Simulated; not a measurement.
C (P6₃/mmc, No. 194, 12 atoms in the cell; start mp-606949), stacks of three graphene layers with wide gaps between the stacks, was calculated without a dispersion correction with PBE0 (plane waves, PAW).

Input file:

Input:
```yaml
crystal:
  lattice:
    - [2.4558659934, 0.0, 0.0]
    - [-1.2279329967, 2.1268423385, 0.0]
    - [0.0, 0.0, 29.6731816906]
  atoms:
    - { symbol: C, position: [0.6666666667, 0.3333333333, 0.9968786495] }
    - { symbol: C, position: [0.3333333333, 0.6666666667, 0.4968786495] }
    - { symbol: C, position: [0.6666666667, 0.3333333333, 0.4968825631] }
    - { symbol: C, position: [0.3333333333, 0.6666666667, 0.9968825631] }
    - { symbol: C, position: [0.6666666667, 0.3333333333, 0.7344442415] }
    - { symbol: C, position: [0.3333333333, 0.6666666667, 0.2344442415] }
    - { symbol: C, position: [0.6666666667, 0.3333333333, 0.234448143] }
    - { symbol: C, position: [0.3333333333, 0.6666666667, 0.734448143] }
    - { symbol: C, position: [0.0, 0.0, 0.6156731477] }
    - { symbol: C, position: [0.0, 0.0, 0.1156731477] }
    - { symbol: C, position: [0.6666666667, 0.3333333333, 0.6156732552] }
    - { symbol: C, position: [0.3333333333, 0.6666666667, 0.1156732552] }
kpoints:
  mp_grid: { grid: [12, 12, 1] }
hamiltonian:
  xc: pbe0
  pseudopotentials: { kind: paw }
  dispersion: none
scf:
  occupations: { method: fermi_dirac, width: 0.05 }
output:
  forces: true
  stress: true
  eigenvalues: true
basis:
  ecutwfc: 500
  ecutrho_ratio: 4
  xc_grid: 2
magnetization:
  spin_polarized: false
```

Q: How many irreducible k-points, plane waves at Γ does the program set up, and what pressure does the run end with?

A: 19 irreducible k-points, 4003 plane waves at Γ; P = -1.38 GPa. This mean hides two signs: the layers are stretched in plane (-2.4 GPa), while the stress along c is compressive (0.6 GPa), because the layers within each stack push one another apart, as the forces show. The wide gaps between the stacks can take up that motion, so the cell needn't lengthen. The mean pressure alone therefore doesn't tell whether the volume would shrink or grow on relaxation.

Output (set-up and result lines):

```
WARN the atoms were moved onto the symmetric positions of the space group found under crystal.symmetry.tolerance 1.0e-5 (fractional …
WARN output.stress: scf.convergence.dr2_threshold = 1e-7 eV (the SCF's general default) is looser than the 1.2e-9 eV advised for a printed stress (1e-10 eV for …
WARN output.stress: scf.exx.energy_threshold = 1e-6 eV is looser than the 1.2e-7 eV advised for a stress under a hybrid functional (1e-8 eV for each atom of …
Crystal: 12 atoms, lattice volume = 154.990 Å³
Basis set: ecut = 500 eV, 4003 PW (Γ), exchange–correlation on 36×36×450 points (8 copies of the dense FFT grid, shifted against one another)
Bands: 36, of which v1, the nominal top of the filled ones, is band 24 counted from 1 (23 counted from 0)
Symmetry: 24 space group operations
Space group: P63/mmc (ITA 194), of the structure as read, at distance tolerance 5.4e-5 Å
k-points: 19 of 144
Functional: x = pbe(κ = 0.804, μ = 0.2195149727645171), c = pbe(β = 0.06672455060314922), warm-up for x = 0.75 pbe(κ = 0.804, μ = 0.2195149727645171) + 0.25 exact, c = pbe(β = 0.06672455060314922)
SCF iter   1: F=—  HF=-3011.244312 eV  |F-HF|=—  |Δ(HF+E_count)|=         —  Δρ=2.86e-3  dr2=1.35e-2
SCF iter   2: F=—  HF=-3011.244811 eV  |F-HF|=—  |Δ(HF+E_count)|=   5.00e-4  Δρ=1.70e-3  dr2=6.30e-3
  ...
SCF 1 converged in 10 iterations: F = -3011.243619 eV  dr2 = 5.85e-10
Crystal: 12 atoms, lattice volume = 154.990 Å³
  ...
Crystal: 12 atoms, lattice volume = 154.990 Å³
SCF 4 converged in 16 iterations: F = -3011.910998 eV  dr2 = 3.50e-11
Crystal: 12 atoms, lattice volume = 154.990 Å³
SCF 5 converged in 6 iterations: F = -3011.911002 eV  dr2 = 1.53e-10
Crystal: 12 atoms, lattice volume = 154.990 Å³
SCF iter   1: F=—  HF=-3011.911002 eV  |F-HF|=—  |Δ(HF+E_count)|=         —  Δρ=4.99e-7  dr2=3.88e-10
SCF iter   2: F=-3011.911002 eV  HF=-3011.911002 eV  |F-HF|=1.31e-10  |Δ(HF+E_count)|=  4.14e-11  Δρ=1.99e-7  dr2=1.71e-10
SCF 6 converged in 2 iterations: F = -3011.911002 eV  dr2 = 1.71e-10
Free energy (F): -3011.911002 eV
Internal energy: -3011.906891 eV  (E = F + TS)
E sigma→0 (E₀):  -3011.908946 eV
Fermi energy:    3.351688 eV
--- Forces (eV/Å), atoms counted from 1 ---
  atom   1  C      0.00000000    -0.00000000    -0.02458423
  atom   2  C     -0.00000000     0.00000000    -0.02458423
  atom   3  C      0.00000000    -0.00000000    -0.01837233
  atom   4  C      0.00000000     0.00000000    -0.01837233
  atom   5  C     -0.00000000    -0.00000000     0.01837233
  atom   6  C     -0.00000000     0.00000000     0.01837233
  atom   7  C      0.00000000    -0.00000000     0.02458423
  atom   8  C      0.00000000     0.00000000     0.02458423
  atom   9  C     -0.00000000    -0.00000000     0.00000000
  atom  10  C     -0.00000000     0.00000000     0.00000000
  atom  11  C      0.00000000     0.00000000     0.00000000
  atom  12  C      0.00000000    -0.00000000     0.00000000
--- Stress (GPa, compression-positive) ---
       -2.382871      -0.000000      -0.000000
       -0.000000      -2.382871       0.000000
       -0.000000       0.000000       0.625616
  P = ⅓ Tr σ = -1.3800 GPa (-13.800 kbar)
```

The PAW data were made under PBE.

Note: exact exchange on metals is sensitive to the k mesh and can open a false gap. Note: cell and atoms aren't relaxed at this level (largest force component 0.02 eV/Å, pressure -1.4 GPa).

Cost on a shared machine: around 5 core-minutes (rough).

A start named mp-… is a Materials Project structure, which need not be a measured phase.

The program is a first-principles code.
